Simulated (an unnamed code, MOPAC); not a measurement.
Gas-phase reaction in SMILES: N[Si](N)(N)O + 4 [H][H] (H2) -> 3 N (NH3) + O (H2O) + [SiH4] (SiH4)

Quantity: energy of full hydrogenation (enthalpy at 298 K), in kcal/mol. Terms: non-relativistic; spin-orbit terms left out; 6-31G* and kin with 6d, 5d where marked; valence correlation only; no dispersion term unless named; 6-311+G** with 5d, 6d on Na to Ar in the unnamed code; LANL2DZ with its own core potentials from Na on; PM7 with its own dispersion and hydrogen-bond terms. CBS(X,Y): correlation extrapolated as X^-3; Hartree-Fock from the larger set. Ab initio and DFT rows: single points at B3LYP-D3(BJ) geometries (unnamed code), with unscaled harmonic terms from B3LYP/6-31G* (unnamed code) at its own minima. Semi-empirical rows: MOPAC heats of formation at their own minima for 298 K.

Coupled cluster (unnamed code) is a level with limits of its own, used here on species with T1 under 0.025 (0.045 for open shells) and stable references: CCSD(T)/CBS(cc-pV(T+d)Z,cc-pV(Q+d)Z).

Value to compare with, CCSD(T)/CBS(cc-pV(T+d)Z,cc-pV(Q+d)Z) (unnamed code): 65.2 kcal/mol.

| level | program | energy of full hydrogenation (enthalpy at 298 K) (kcal/mol) | difference |
|---|---|---|---|
| AM1 | MOPAC | 99.3 | 34.1 |
| PM6 | MOPAC | 174.2 | 109.0 |
| PM7 | MOPAC | 181.6 | 116.4 |
| HF/LANL2DZ | unnamed code | 43.0 | -22.2 |
| HF/6-311+G** | unnamed code | 41.0 | -24.2 |
| PBE/STO-3G | unnamed code | 60.7 | -4.5 |
| B3LYP/STO-3G | unnamed code | 59.2 | -6.0 |
| B3LYP/3-21G | unnamed code | 93.8 | 28.6 |
| B3LYP/6-31G | unnamed code | 53.9 | -11.3 |
| B3LYP/6-31G* | unnamed code | 60.4 | -4.8 |
| PBE0/6-311+G** | unnamed code | 45.1 | -20.1 |
| MP2/STO-3G | unnamed code | 50.3 | -14.9 |
| MP2/6-31G* | unnamed code | 76.4 | 11.2 |
| MP2/6-311+G** | unnamed code | 55.3 | -9.9 |
| PBE0/def2-TZVPD | unnamed code | 54.4 | -10.8 |
| wB97X-V/def2-TZVPD | unnamed code | 60.4 | -4.8 |

Among the 14 habitual levels, PM7 lies farthest from CCSD(T)/CBS(cc-pV(T+d)Z,cc-pV(Q+d)Z) (unnamed code) (116.4 kcal/mol); 5 of 14 lie above it, and their mean absolute difference is 29.8 kcal/mol, the median 17.5. One case shows no general order.

The levels are drawn from those run, B3LYP/6-31G* more often than the rest, none by its result; left out are runs that failed, that the program found above a lower state of the same kind, or whose <S^2> lies over 0.5 above the pure value.
